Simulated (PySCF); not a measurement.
These 2 structures share the formula C3H7F. Level of theory: PBE0-D3(BJ)/def2-SVP geometry optimisation, gas phase (PySCF 2.14.0). One conformer each; no zero-point energy, no entropy. No frequencies were run at this level. Point groups hold within 0.08 Å.

Question: Order them by energy at this level, lowest first, and give relative energies in kcal/mol.
A. `CC(C)F`
B. `[CH3:1][CH2:2][CH2:3][F:4]` with C1–C2–C3–F4 60°

Answer: A (0.0), B (4.0).

| SMILES | E (Eh) | E rel (kcal/mol) | dipole (D) | point group | A, B, C (MHz) |
| --- | --- | --- | --- | --- | --- |
| CC(C)F | -217.97859 | 0.0 | 1.78 | Cs | 8786, 8127, 4822 |
| CCCF | -217.97215 | 4.0 | 1.69 | C1 | 14533, 5175, 4341 |

Q: How do the relative energies change in single points at PBE0/pcSseg-1 (no added dispersion term) on the same geometries?

A: 
| SMILES | PBE0-D3(BJ)/def2-SVP (kcal/mol) | PBE0/pcSseg-1 (kcal/mol) | shift |
| --- | --- | --- | --- |
| CC(C)F | 0.0 | 0.0 | 0.0 |
| CCCF | 4.0 | 4.2 | +0.2 |

Each column counts from its own lowest isomer. The order is unchanged; the largest shift is 0.2 kcal/mol.

Wall times with 11 atoms in the input: PBE0/pcSseg-1 NMR shielding (2 runs), 7.2 to 8.2 s each; PBE0-D3(BJ)/def2-SVP geometry optimisation (2 runs), 11 to 13 s each. They ran on one thread (processor not recorded). The times give a sense of scale, and aren't a controlled comparison.
